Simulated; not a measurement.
# C2H5N: composite energy at a relaxed geometry

The task is a composite energy at a relaxed geometry, for C2H5N. SMILES: C=CN.

Computed with an electronic-structure code through its Python package. The levels of theory stand in the script.

## 1. Starting point

Bond lengths: C1–C2 1.281 Å, C2–N3 1.346 Å, C1–H4 1.030 Å, C1–H5 1.144 Å, C2–H6 1.107 Å, N3–H7 0.993 Å, N3–H8 1.090 Å. Angles: C1–C2–N3 123.5°, C1–C2–H6 121.6°, N3–C2–H6 115.0°, C2–C1–H4 124.7°, C2–C1–H5 120.4°, H4–C1–H5 114.9°, C2–N3–H7 117.6°, C2–N3–H8 112.3°, H7–N3–H8 109.8°.

No structure file is read: the coordinates are typed or built in the script.

## 2. Script

File composite.py:

```python
# -*- coding: utf-8 -*-
"""Relax C2H5N cheaply, then refine its energy."""

import dft as az
import numpy as np

GEOMETRY = """
C    -0.91090    0.39210   -0.53900
C     0.14450    0.36840    0.18750
N     0.70910   -0.76650    0.63900
H    -1.42590   -0.44360   -0.85230
H    -1.35570    1.38900   -0.88210
H     0.66440    1.29890    0.48470
H     0.47450   -1.61260    0.17600
H     1.79210   -0.68280    0.73040
"""

mol = az.Crystal.molecule()
for line in GEOMETRY.strip().splitlines():
    symbol, *xyz = line.split()
    mol = mol.atom(symbol, [float(v) for v in xyz])

calc = (
    mol.calculation()
    .basis(gaussian="def2-SVP")
    .functional("B3LYP", dispersion="d4")
    .scf(lower_state_search="off")
)
symbols = [site.symbol for site in mol.cartesian_sites]
start = np.array([site.position_ang for site in mol.cartesian_sites], dtype=float)
report = calc.relax(force_tolerance=0.01).run().report
end = np.array(report["positions_ang"])
print("final positions (A) and the move of each atom")
for symbol, xyz, old in zip(symbols, end, start):
    print(f"{symbol:2s} {xyz[0]:10.5f} {xyz[1]:10.5f} {xyz[2]:10.5f}   {np.linalg.norm(xyz - old):7.4f}")

minimum = az.Crystal.molecule()
for symbol, place in zip(symbols, end):
    minimum = minimum.atom(symbol, place.tolist())
at_minimum = minimum.calculation()
# MP2 extrapolated to the basis limit, plus the small-basis difference CCSD(T) - MP2
level = lambda method, basis: at_minimum.basis(gaussian=basis).correlation(method).run().report
small, large, cluster = level("mp2", "cc-pVDZ"), level("mp2", "cc-pVTZ"), level("ccsd_t", "cc-pVDZ")
corr = lambda each: (each["free_energy_ev"] - each["reference_energy_ev"]) / 27.211386246
mp2_limit = (27 * corr(large) - 8 * corr(small)) / 19
pieces = {"HF / cc-pVTZ": large["reference_energy_ev"] / 27.211386246, "MP2 correlation, DZ-TZ limit": mp2_limit, "CCSD(T) - MP2 / cc-pVDZ": corr(cluster) - corr(small)}
for name, value in pieces.items():
    print(f"{name:32s} {value:14.6f} Ha")
print(f"{'sum':32s} {sum(pieces.values()):14.6f} Ha")
print("T1 diagnostic", round(cluster["correlation"]["coupled_cluster"]["t1_diagnostic"], 4))
```

## 3. The calls as engine input

The package turns the script's settings into the engine's input (first run):

```yaml
crystal:
  periodic: [false, false, false]
  atoms:
    - { symbol: C, position_ang: [-0.9109, 0.3921, -0.539] }
    - { symbol: C, position_ang: [0.1445, 0.3684, 0.1875] }
    - { symbol: "N", position_ang: [0.7091, -0.7665, 0.639] }
    - { symbol: H, position_ang: [-1.4259, -0.4436, -0.8523] }
    - { symbol: H, position_ang: [-1.3557, 1.389, -0.8821] }
    - { symbol: H, position_ang: [0.6644, 1.2989, 0.4847] }
    - { symbol: H, position_ang: [0.4745, -1.6126, 0.176] }
    - { symbol: H, position_ang: [1.7921, -0.6828, 0.7304] }
basis:
  gaussian:
    orbitals: def2-SVP
hamiltonian:
  xc: b3lyp
  dispersion: d4
scf:
  lower_state_search: "off"
relax:
  f_tol: 0.01
```

## 4. The run

Run with:

```sh
> python composite.py
```

The log of the run:

```text
final positions (A) and the move of each atom
C    -0.95392    0.44125   -0.57579    0.0750
C     0.17105    0.37485    0.15561    0.0420
N     0.78666   -0.76786    0.64160    0.0776
H    -1.48053   -0.45743   -0.91202    0.0821
H    -1.38395    1.40875   -0.83683    0.0569
H     0.66439    1.30157    0.47272    0.0123
H     0.49891   -1.64554    0.21986    0.0600
H     1.78949   -0.71270    0.77905    0.0572
HF / cc-pVTZ                        -133.118106 Ha
MP2 correlation, DZ-TZ limit          -0.589572 Ha
CCSD(T) - MP2 / cc-pVDZ               -0.049447 Ha
sum                                 -133.757125 Ha
T1 diagnostic 0.0115
```

Wall time 13 s (1 thread of AMD EPYC 7R43 (Zen 3), shared host); peak memory 0.32 GiB.

## 5. How the relaxation of run 0 went

Relaxation path:

| step | E - E(step 1) (eV) | largest force component (eV/Å) |
| --- | --- | --- |
| 1 | 0.0000 | 4.5598 |
| 2 | -0.4329 | 1.5631 |
| 3 | -0.4597 | 0.4115 |
| 4 | -0.4740 | 0.1068 |
| 5 | -0.4728 | 0.1015 |
| 6 | -0.4757 | 0.0394 |
| 7 | -0.4759 | 0.0241 |
| 8 | -0.4759 | 0.0119 |
| 9 | -0.4759 | 0.0036 |

Step 1 is the start. Step 5 was tried and not accepted.

Before: Bond lengths: C1–C2 1.281 Å, C2–N3 1.346 Å, C1–H4 1.030 Å, C1–H5 1.144 Å, C2–H6 1.107 Å, N3–H7 0.993 Å, N3–H8 1.090 Å. Angles: C1–C2–N3 123.5°, C1–C2–H6 121.6°, N3–C2–H6 115.0°, C2–C1–H4 124.7°, C2–C1–H5 120.4°, H4–C1–H5 114.9°, C2–N3–H7 117.6°, C2–N3–H8 112.3°, H7–N3–H8 109.8°.

After: Bond lengths: C1–C2 1.343 Å, C2–N3 1.386 Å, C1–H4 1.095 Å, C1–H5 1.090 Å, C2–H6 1.097 Å, N3–H7 1.015 Å, N3–H8 1.014 Å. Angles: C1–C2–N3 127.1°, C1–C2–H6 119.5°, N3–C2–H6 113.3°, C2–C1–H4 122.0°, C2–C1–H5 120.3°, H4–C1–H5 117.7°, C2–N3–H7 116.2°, C2–N3–H8 116.2°, H7–N3–H8 112.6°.

Run 0 is this relaxation; the runs after it count from 1.

## 6. What each run gave

The 3 runs, in the order started:

```
run    basis  method  energy (eV)  iterations in all  CPU time (s)
  1  cc-pVDZ     mp2   -3633.2975                 11          0.36
  2  cc-pVTZ     mp2   -3637.1928                 11           1.8
  3  cc-pVDZ  ccsd_t   -3634.6430                 17           1.5
```

## 7. What came out

| quantity | value |
| --- | --- |
| T1 diagnostic | 0.0115 |
| composite energy | -133.757125 Ha |
| runs compared | 3 |

**Reading.** All 3 runs converged (11 to 17 cycles). A T1 diagnostic under about 0.02 supports a single-reference treatment, as here. Run 0: The relaxation took 7 moves; the largest shift is 0.082 Å, of atom 4 (H). Reading the output:
- The sum leaves out core correlation, relativity, the Hartree-Fock basis error and zero-point energy; a DZ-TZ extrapolation is rough.
- b3lyp holds the VWN-RPA fit, as in Gaussian; the form of ORCA and Turbomole is b3lyp5.
- Inner cores stay frozen, so this is valence correlation.
- An extrapolation from small basis sets is rough.
